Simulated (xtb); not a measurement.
xtb input (GFN1-xTB):

```bash
xtb mol.xyz --gfn 1 --sp --chrg 0 --uhf 0
```
mol.xyz:
```
10

S      0.00008847     0.23160742    -0.44340035
O     -0.00913114     1.47909038     0.36871709
C      1.35685821    -0.79445686     0.19502839
C     -1.34932659    -0.80911957     0.18682947
H      1.25281814    -0.88687215     1.27606774
H     -2.27826206    -0.29833962    -0.06004470
H      1.34325030    -1.77162955    -0.28833934
H      2.28168311    -0.27363282    -0.04622945
H     -1.32220226    -1.78607156    -0.29641485
H     -1.25084331    -0.90043755     1.26848240
```

End of the output:

```
         :::::::::::::::::::::::::::::::::::::::::::::::::::::
         ::                     SUMMARY                     ::
         :::::::::::::::::::::::::::::::::::::::::::::::::::::
         :: total energy             -15.816091767629 Eh    ::
         :: gradient norm              0.018876728298 Eh/a0 ::
         :: HOMO-LUMO gap              5.910433593877 eV    ::
         ::.................................................::
         :: SCC energy               -15.945749800163 Eh    ::
         :: -> electrostatic           0.050071864790 Eh    ::
         :: repulsion energy           0.132705991163 Eh    ::
         :: dispersion energy         -0.003047958630 Eh    ::
         :: halogen bond corr.         0.000000000000 Eh    ::
         :: add. restraining           0.000000000000 Eh    ::
         :: total charge              -0.000000000000 e     ::
         :::::::::::::::::::::::::::::::::::::::::::::::::::::

           -------------------------------------------------
          |                Property Printout                |
           -------------------------------------------------

    * Orbital Energies and Occupations

         #    Occupation            Energy/Eh            Energy/eV
      -------------------------------------------------------------
         1        2.0000           -0.9557019             -26.0060
         2        2.0000           -0.7291975             -19.8425
         3        2.0000           -0.6625345             -18.0285
         4        2.0000           -0.6531248             -17.7724
         5        2.0000           -0.5807108             -15.8019
         6        2.0000           -0.5781468             -15.7322
         7        2.0000           -0.5683291             -15.4650
         8        2.0000           -0.5411944             -14.7266
         9        2.0000           -0.5409764             -14.7207
        10        2.0000           -0.5257481             -14.3063
        11        2.0000           -0.5208923             -14.1742
        12        2.0000           -0.4630820             -12.6011
        13        2.0000           -0.4374440             -11.9035 (HOMO)
        14                         -0.2202395              -5.9930 (LUMO)
        15                         -0.2166541              -5.8955
Note: The following floating-point exceptions are signalling: IEEE_DENORMAL
normal termination of xtb
        16                         -0.1518735              -4.1327
        17                         -0.1307400              -3.5576
        18                         -0.1183277              -3.2199
        19                         -0.0978639              -2.6630
        20                         -0.0903825              -2.4594
        21                         -0.0747395              -2.0338
        22                         -0.0700809              -1.9070
        23                         -0.0642912              -1.7495
        24                         -0.0284296              -0.7736
       ...                                ...                  ...
        33                          0.7542276              20.5236
      -------------------------------------------------------------
                  HL-Gap            0.2172044 Eh            5.9104 eV
             Fermi-level           -0.3288418 Eh           -8.9482 eV

  Mulliken/CM5 charges         n(s)   n(p)   n(d)
     1S     0.27209  0.25919   1.877  3.440  0.411
     2O    -0.47669 -0.52321   1.736  4.740  0.000
     3C    -0.04938 -0.18199   1.025  3.024  0.000
     4C    -0.04938 -0.18199   1.025  3.024  0.000
     5H     0.05609  0.11086   0.944  0.000  0.000
     6H     0.05821  0.11267   0.942  0.000  0.000
     7H     0.03738  0.09047   0.963  0.000  0.000
     8H     0.05821  0.11267   0.942  0.000  0.000
     9H     0.03738  0.09047   0.963  0.000  0.000
    10H     0.05609  0.11086   0.944  0.000  0.000

Wiberg/Mayer (AO) data.
largest (>0.10) Wiberg bond orders for each atom

 ---------------------------------------------------------------------------
     #   Z sym  total        # sym  WBO       # sym  WBO       # sym  WBO
 ---------------------------------------------------------------------------
     1  16 S    3.618 --     2 O    1.738     3 C    0.927     4 C    0.927
     2   8 O    1.944 --     1 S    1.738
     3   6 C    3.985 --     7 H    0.986     5 H    0.985     8 H    0.982
                             1 S    0.927
     4   6 C    3.985 --     9 H    0.986    10 H    0.985     6 H    0.982
                             1 S    0.927
     5   1 H    1.002 --     3 C    0.985
     6   1 H    1.005 --     4 C    0.982
     7   1 H    1.004 --     3 C    0.986
     8   1 H    1.005 --     3 C    0.982
     9   1 H    1.004 --     4 C    0.986
    10   1 H    1.002 --     4 C    0.985
 ---------------------------------------------------------------------------

Topologies differ in total number of bonds
Writing topology from bond orders to xtbtopo.mol

 dipole moment from electron density (au)
     X       Y       Z
   0.0113  -1.8615  -0.3998  total (Debye):    4.839

           -------------------------------------------------
          | TOTAL ENERGY              -15.816091767629 Eh   |
          | GRADIENT NORM               0.018876728298 Eh/α |
          | HOMO-LUMO GAP               5.910433593877 eV   |
           -------------------------------------------------

------------------------------------------------------------------------
------------------------------------------------------------------------
 total:
 SCF:
```
